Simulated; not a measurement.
Results of r²SCAN+rVV10 (PAW) for chalcopyrite AgAlSe2.

Input:

Input:
```yaml
crystal:
  lattice:
    - [-2.9892041368, 2.9892041368, 5.4313300479]
    - [2.9892041368, -2.9892041368, 5.4313300479]
    - [2.9892041368, 2.9892041368, -5.4313300479]
  atoms:
    - { symbol: Al, position: [0.5, 0.5, 0.0] }
    - { symbol: Al, position: [0.25, 0.75, 0.5] }
    - { symbol: Ag, position: [0.0, 0.0, 0.0] }
    - { symbol: Ag, position: [0.75, 0.25, 0.5] }
    - { symbol: Se, position: [0.875, 0.8387988869, 0.4637988869] }
    - { symbol: Se, position: [0.1612011131, 0.625, 0.0362011131] }
    - { symbol: Se, position: [0.375, 0.4112011131, 0.5362011131] }
    - { symbol: Se, position: [0.5887988869, 0.125, 0.9637988869] }
basis:
  ecutwfc: 560
  ecutrho_ratio: 4
  xc_grid: 3
kpoints:
  mp_grid: { grid: [8, 8, 8] }
  band_path:
    path:
      - [0.0, 0.0, 0.0]
      - [0.0, 0.0, 0.071429]
      - [0.0, 0.0, 0.142857]
      - [0.0, 0.0, 0.214286]
      - [0.0, 0.0, 0.285714]
      - [0.0, 0.0, 0.357143]
      - [0.0, 0.0, 0.428571]
      - [0.0, 0.0, 0.5]
      - [0.125, 0.125, 0.375]
      - [0.25, 0.25, 0.25]
      - [0.1875, 0.3125, 0.1875]
      - [0.125, 0.375, 0.125]
      - [0.0625, 0.4375, 0.0625]
      - [0.0, 0.5, 0.0]
      - [0.0, 0.4, 0.0]
      - [0.0, 0.3, 0.0]
      - [0.0, 0.2, 0.0]
      - [0.0, 0.1, 0.0]
      - [0.1, 0.1, -0.1]
      - [0.2, 0.2, -0.2]
      - [0.3, 0.3, -0.3]
      - [0.4, 0.4, -0.4]
      - [0.5, 0.5, -0.5]
      - [0.441908, 0.558092, -0.441908]
      - [0.383817, 0.616183, -0.383817]
      - [0.325725, 0.674275, -0.325725]
      - [-0.325725, 0.325725, 0.325725]
      - [-0.271437, 0.271437, 0.271437]
      - [-0.21715, 0.21715, 0.21715]
      - [-0.162862, 0.162862, 0.162862]
      - [-0.108575, 0.108575, 0.108575]
      - [-0.054287, 0.054287, 0.054287]
      - [-0.15145, 0.15145, 0.5]
      - [0.5, 0.5, -0.15145]
      - [0.5, 0.5, -0.238587]
      - [0.5, 0.5, -0.325725]
      - [0.5, 0.5, -0.412862]
    npoints: 1
hamiltonian:
  xc: r2scan
  dispersion: rvv10
  pseudopotentials: { kind: paw }
scf:
  occupations: { method: fermi_dirac, width: 0.01 }
  convergence: { dr2_threshold: 0.0000000008 }
output:
  forces: true
  stress: true
  eigenvalues: true
  write_bands: true
```

Excerpt of the program's output:

```
Crystal: 8 atoms, lattice volume = 194.123 Å³
Basis set: ecut = 560 eV, 5833 PW (Γ), exchange–correlation on 162×162×162 points (27 copies of the dense FFT grid, shifted against one another)
Bands: 65, of which v1, the nominal top of the filled ones, is band 54 counted from 1 (53 counted from 0)
Symmetry: 8 space group operations
Space group: I-42d (ITA 122), of the structure as read, at distance tolerance 5.8e-5 Å
k-points: 59 of 512 (time reversal used)
Functional: x = r2scan, c = r2scan + rvv10(b = 11.95, C = 0.0093); τ floored in thin density (d = 2e-4 eV/Å³)
SCF iter   1: F=—  HF=-38197.294404 eV  |F-HF|=—  |Δ(HF+E_count)|=         —  Δρ=5.47e-3  dr2=7.93e-2  dr2_τ=3.44e-2
SCF iter   2: F=—  HF=-38197.360992 eV  |F-HF|=—  |Δ(HF+E_count)|=   6.66e-2  Δρ=3.00e-3  dr2=1.85e-2  dr2_τ=1.24e-3
  ...
SCF iter   8: F=—  HF=-38197.359185 eV  |F-HF|=—  |Δ(HF+E_count)|=   7.34e-8  Δρ=2.36e-6  dr2=1.21e-8  dr2_τ=2.61e-10
SCF iter   9: F=-38197.359185 eV  HF=-38197.359185 eV  |F-HF|=5.09e-11  |Δ(HF+E_count)|=   3.43e-9  Δρ=5.18e-7  dr2=4.28e-10  dr2_τ=1.69e-11
SCF 1 converged in 9 iterations: F = -38197.359185 eV  dr2 = 4.28e-10
SCF converged after 9 iterations
Free energy (F): -38197.359185 eV
Internal energy: -38197.359185 eV  (E = F + TS)
E sigma→0 (E₀):  -38197.359185 eV
Fermi energy:    7.888468 eV
--- Forces (eV/Å), atoms counted from 1 ---
  atom   1  Al     0.00000000     0.00000000    -0.00000000
  atom   2  Al     0.00000000     0.00000000    -0.00000000
  atom   3  Ag     0.00000000     0.00000000    -0.00000000
  atom   4  Ag     0.00000000    -0.00000000    -0.00000000
  atom   5  Se    -0.00029031     0.00000000    -0.00000000
  atom   6  Se     0.00000000     0.00029031    -0.00000000
  atom   7  Se     0.00029031     0.00000000    -0.00000000
  atom   8  Se     0.00000000    -0.00029031     0.00000000
--- Stress (GPa, compression-positive) ---
       -0.004272      -0.000000      -0.000000
       -0.000000      -0.004272       0.000000
       -0.000000       0.000000      -0.002393
  P = ⅓ Tr σ = -0.0036 GPa (-0.036 kbar)
```

The PAW data were made under PBE.

It cost roughly 3 core-minutes of CPU time.
